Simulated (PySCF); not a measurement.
# BSiH3 (SMILES B[SiH]): UMP2/aug-pcseg-1

What is the vertical triplet–singlet gap of BSiH3 at UMP2/aug-pcseg-1? Input form: a Python script.

The calculation is run with PySCF 2.14.0.

7 further runs of the same task are left out: 1 for a faulty analytic Hessian, 3 that didn't finish, 3 set aside as unsound or not needed.

### 1 The structure to begin with

BSiH3 has 5 atoms, charge 0, and is taken as a triplet. As SMILES, `B[SiH]`. The shape is that of a GFN2-xTB optimisation.

Bond lengths: B1–Si2 1.878 Å, B1–H3 1.179 Å, B1–H4 1.176 Å, Si2–H5 1.476 Å. Angles: B1–Si2–H5 134.9°, Si2–B1–H3 120.6°, Si2–B1–H4 121.0°, H3–B1–H4 118.4°.

### 2 The energy at UMP2/aug-pcseg-1

calc.py

```python
from pyscf import gto, scf, mp

molecule = gto.M(
    atom=[
    ('B', (-0.206730, -0.708170, 0.126670)),
    ('Si', (0.760780, 0.829450, -0.350440)),
    ('H', (-1.303690, -0.620750, 0.549520)),
    ('H', (0.263590, -1.779740, 0.010050)),
    ('H', (0.486040, 2.279200, -0.335800)),
],
    verbose=4,
    spin=2,
    max_memory=1860,
    basis='aug-pcseg-1',
)

myscf = scf.UHF(molecule)
myscf = myscf.newton()
myscf.kernel()

pt = mp.MP2(myscf).run()
energy = pt.e_tot
print('E(%s) = %.9f' % ('MP2', energy))
```

Run with:

```bash
$ OMP_NUM_THREADS=1 python calc.py
```

The log of the run:

```text
PySCF version 2.14.0

[INPUT] num. atoms = 5
[INPUT] num. electrons = 22
[INPUT] charge = 0
[INPUT] spin (= nelec alpha-beta = 2S) = 2
[INPUT] symmetry False subgroup None
[INPUT] Mole.unit = angstrom
[INPUT] Symbol           X                Y                Z      unit          X                Y                Z       unit  Magmom
[INPUT]  1 B     -0.206730000000  -0.708170000000   0.126670000000 AA   -0.390663081731  -1.338247349633   0.239371608199 Bohr   0.0
[INPUT]  2 Si     0.760780000000   0.829450000000  -0.350440000000 AA    1.437665841047   1.567433334020  -0.662235623093 Bohr   0.0
[INPUT]  3 H     -1.303690000000  -0.620750000000   0.549520000000 AA   -2.463617051334  -1.173047491824   1.038442299971 Bohr   0.0
[INPUT]  4 H      0.263590000000  -1.779740000000   0.010050000000 AA    0.498112909174  -3.363221172933   0.018991747552 Bohr   0.0
[INPUT]  5 H      0.486040000000   2.279200000000  -0.335800000000 AA    0.918482485584   4.307063783109  -0.634570032629 Bohr   0.0

nuclear repulsion = 36.1605377382727
number of shells = 12
number of NR pGTOs = 120
number of NR cGTOs = 77
basis = aug-pcseg-1
ecp = {}

******** <class 'pyscf.soscf.newton_ah.SecondOrderUHF'> ********
method = SecondOrderUHF
initial guess = minao
damping factor = 0
level_shift factor = 0
DIIS = <class 'pyscf.scf.diis.CDIIS'>
diis_start_cycle = 1
diis_space = 8
diis_damp = 0
SCF conv_tol = 1e-09
SCF conv_tol_grad = None
SCF max_cycles = 50
direct_scf = True
direct_scf_tol = 1e-13
number electrons alpha = 12  beta = 10
******** <class 'pyscf.scf.uhf.UHF'> Newton solver flags ********
SCF tol = 1e-09
conv_tol_grad = None
max. SCF cycles = 50
direct_scf = True
direct_scf_tol = 1e-13
max_cycle_inner = 12
max_stepsize = 0.05
ah_start_tol = 1e+09
ah_level_shift = 0
ah_conv_tol = 1e-12
ah_lindep = 1e-14
ah_start_cycle = 1
ah_max_cycle = 40
ah_grad_trust_region = 2.5
kf_interval = 4
kf_trust_region = 5
canonicalization = True
Set conv_tol_grad to 3.16228e-05
[... the frontier-level lines of each cycle are left out ...]


Initial guess E= -315.185628599583  |g|= 0.174414
macro= 0  E= -315.233788708832  delta_E= -0.0481601  |g|= 0.0103155  4 KF 14 JK
macro= 1  E= -315.234108568596  delta_E= -0.00031986  |g|= 4.38374e-05  3 KF 12 JK
macro= 2  E= -315.234108568598  delta_E= -2.04636e-12  |g|= 4.1024e-06  1 KF 2 JK
Canonicalize SCF orbitals
macro X = 3  E=-315.234108568598  |g|= 4.1024e-06  total 9 KF 32 JK
converged SCF energy = -315.234108568598  <S^2> = 2.0092539  2S+1 = 3.0061629

******** <class 'pyscf.mp.ump2.UMP2'> ********
nocc = (np.int64(12), np.int64(10)), nmo = (77, 77)
E(UMP2) = -315.394436989478  E_corr = -0.160328420880128
E(SCS-UMP2) = -315.399922266812  E_corr = -0.165813698213352
E_corr(same-spin) = -0.0306697002032323
E_corr(oppo-spin) = -0.129658720676896
E(MP2) = -315.394436989
```

Wall time 2.2 s (1 thread of Intel Xeon Platinum 8375C at 2.90GHz (Ice Lake), shared host); peak memory 0.18 GiB.

### 3 The singlet, same level

input.py

```python
from pyscf import gto, scf, mp

mol = gto.M(
    atom=[
    ('B', (-0.206730, -0.708170, 0.126670)),
    ('Si', (0.760780, 0.829450, -0.350440)),
    ('H', (-1.303690, -0.620750, 0.549520)),
    ('H', (0.263590, -1.779740, 0.010050)),
    ('H', (0.486040, 2.279200, -0.335800)),
],
    max_memory=1860,
    verbose=4,
    spin=0,
    charge=0,
    basis='aug-pcseg-1',
)

mf = scf.RHF(mol)
mf.kernel()
if not mf.converged:
    mf = mf.newton().run(mf.mo_coeff, mf.mo_occ)

pt = mp.MP2(mf).run()
etot = pt.e_tot
print('E(%s) = %.9f' % ('MP2', etot))
```

Run with:

```bash
$ OMP_NUM_THREADS=1 python input.py
```

The log of the run:

```text
PySCF version 2.14.0

[INPUT] num. atoms = 5
[INPUT] num. electrons = 22
[INPUT] charge = 0
[INPUT] spin (= nelec alpha-beta = 2S) = 0
[INPUT] symmetry False subgroup None
[INPUT] Mole.unit = angstrom
[INPUT] Symbol           X                Y                Z      unit          X                Y                Z       unit  Magmom
[INPUT]  1 B     -0.206730000000  -0.708170000000   0.126670000000 AA   -0.390663081731  -1.338247349633   0.239371608199 Bohr   0.0
[INPUT]  2 Si     0.760780000000   0.829450000000  -0.350440000000 AA    1.437665841047   1.567433334020  -0.662235623093 Bohr   0.0
[INPUT]  3 H     -1.303690000000  -0.620750000000   0.549520000000 AA   -2.463617051334  -1.173047491824   1.038442299971 Bohr   0.0
[INPUT]  4 H      0.263590000000  -1.779740000000   0.010050000000 AA    0.498112909174  -3.363221172933   0.018991747552 Bohr   0.0
[INPUT]  5 H      0.486040000000   2.279200000000  -0.335800000000 AA    0.918482485584   4.307063783109  -0.634570032629 Bohr   0.0

nuclear repulsion = 36.1605377382727
number of shells = 12
number of NR pGTOs = 120
number of NR cGTOs = 77
basis = aug-pcseg-1
ecp = {}

******** <class 'pyscf.scf.hf.RHF'> ********
method = RHF
initial guess = minao
damping factor = 0
level_shift factor = 0
DIIS = <class 'pyscf.scf.diis.CDIIS'>
diis_start_cycle = 1
diis_space = 8
diis_damp = 0
SCF conv_tol = 1e-09
SCF conv_tol_grad = None
SCF max_cycles = 50
direct_scf = True
direct_scf_tol = 1e-13
Set gradient conv threshold to 3.16228e-05
Initial guess from minao.
init E= -315.120241030922
  HOMO = -0.139067696489272  LUMO = -0.112671098342226  gap/eV = 0.71829
cycle= 1 E= -315.119899004772  delta_E= 0.000342  |g|= 0.263  |ddm|= 2.26
  HOMO = -0.291354562603481  LUMO = -0.0891500110266668  gap/eV = 5.50227
cycle= 2 E= -315.157828574728  delta_E= -0.0379  |g|= 0.111  |ddm|= 0.842
  HOMO = -0.276972188682012  LUMO = -0.0477751052800062  gap/eV = 6.23677
cycle= 3 E= -315.164071303067  delta_E= -0.00624  |g|= 0.0384  |ddm|= 0.264
  HOMO = -0.272105391121428  LUMO = -0.0420640077612964  gap/eV = 6.25974
cycle= 4 E= -315.165586274901  delta_E= -0.00151  |g|= 0.0132  |ddm|= 0.115
  HOMO = -0.274517515380335  LUMO = -0.0435980390044381  gap/eV = 6.28364
cycle= 5 E= -315.165850110541  delta_E= -0.000264  |g|= 0.00624  |ddm|= 0.0525
  HOMO = -0.273616849707002  LUMO = -0.0428750787391863  gap/eV = 6.27880
cycle= 6 E= -315.165937701871  delta_E= -8.76e-05  |g|= 0.00248  |ddm|= 0.0416
  HOMO = -0.273559862859782  LUMO = -0.0426521750833362  gap/eV = 6.28332
cycle= 7 E= -315.16595321952  delta_E= -1.55e-05  |g|= 0.000564  |ddm|= 0.0237
  HOMO = -0.273494736467395  LUMO = -0.0426815151793845  gap/eV = 6.28075
cycle= 8 E= -315.165953849883  delta_E= -6.3e-07  |g|= 0.000155  |ddm|= 0.00383
  HOMO = -0.273494357521079  LUMO = -0.0426956948865485  gap/eV = 6.28035
cycle= 9 E= -315.165953899595  delta_E= -4.97e-08  |g|= 4.8e-05  |ddm|= 0.000951
  HOMO = -0.273492307312553  LUMO = -0.0426943685437675  gap/eV = 6.28033
cycle= 10 E= -315.165953907679  delta_E= -8.08e-09  |g|= 3.81e-05  |ddm|= 0.000272
  HOMO = -0.273492107496454  LUMO = -0.0426944018768856  gap/eV = 6.28033
cycle= 11 E= -315.165953914218  delta_E= -6.54e-09  |g|= 3.83e-05  |ddm|= 0.000218
  HOMO = -0.273492236739183  LUMO = -0.0426948577529256  gap/eV = 6.28032
cycle= 12 E= -315.165953910801  delta_E= 3.42e-09  |g|= 3.79e-05  |ddm|= 0.000113
  HOMO = -0.27349162737729  LUMO = -0.0426935109276969  gap/eV = 6.28034
cycle= 13 E= -315.165953877649  delta_E= 3.32e-08  |g|= 3.36e-05  |ddm|= 0.00117
  HOMO = -0.273494286307259  LUMO = -0.0426945294869858  gap/eV = 6.28038
cycle= 14 E= -315.165953781623  delta_E= 9.6e-08  |g|= 1.34e-05  |ddm|= 0.00547
  HOMO = -0.273492448239558  LUMO = -0.0426939159901609  gap/eV = 6.28035
cycle= 15 E= -315.165953770018  delta_E= 1.16e-08  |g|= 2.64e-06  |ddm|= 0.00251
  HOMO = -0.273492207164444  LUMO = -0.0426947716972133  gap/eV = 6.28032
cycle= 16 E= -315.165953769971  delta_E= 4.78e-11  |g|= 5.79e-07  |ddm|= 0.000178
  HOMO = -0.273492209965642  LUMO = -0.0426945818218294  gap/eV = 6.28032
Extra cycle  E= -315.165953769974  delta_E= -2.96e-12  |g|= 3.2e-07  |ddm|= 2.24e-06
converged SCF energy = -315.165953769974

******** <class 'pyscf.mp.mp2.RMP2'> ********
nocc = 11, nmo = 77
E(RMP2) = -315.356249269531  E_corr = -0.190295499557898
E(SCS-RMP2) = -315.364502338619  E_corr = -0.198548568644983
E_corr(same-spin) = -0.0343915740282627
E_corr(oppo-spin) = -0.155903925529635
E(MP2) = -315.356249270
```

Wall time 1.4 s (1 thread of Intel Xeon Platinum 8375C at 2.90GHz (Ice Lake), shared host); peak memory 0.17 GiB.

### 4 Summary of results

At UMP2/aug-pcseg-1:

| quantity | value |
| --- | --- |
| triplet: total energy | -315.39444 Eh |
| triplet: dipole moment (Hartree–Fock density) | 0.50 D |
| triplet: HOMO energy (Hartree–Fock orbitals) (highest over α and β) | -8.76 eV |
| triplet: LUMO energy (Hartree–Fock orbitals) (lowest over α and β) | 0.14 eV |
| triplet: correlation energy | -160.3 mEh |
| triplet: ⟨S²⟩ of the reference determinant | 2.009 |
| singlet: total energy | -315.35625 Eh |
| singlet: dipole moment (Hartree–Fock density) | 2.23 D |
| singlet: HOMO energy (Hartree–Fock orbitals) | -7.44 eV |
| singlet: LUMO energy (Hartree–Fock orbitals) | -1.16 eV |
| singlet: HOMO–LUMO gap (Hartree–Fock orbitals) | 6.28 eV |
| singlet: correlation energy | -190.3 mEh |
| vertical energy of the singlet above the triplet | 1.039 eV |

In words: At this shape the singlet lies 1.04 eV (24 kcal/mol) above the triplet. Mulliken charges (triplet) of the mean-field density run from -0.13 on H4 to +0.27 on Si2; in a basis this large or diffuse they mean little.
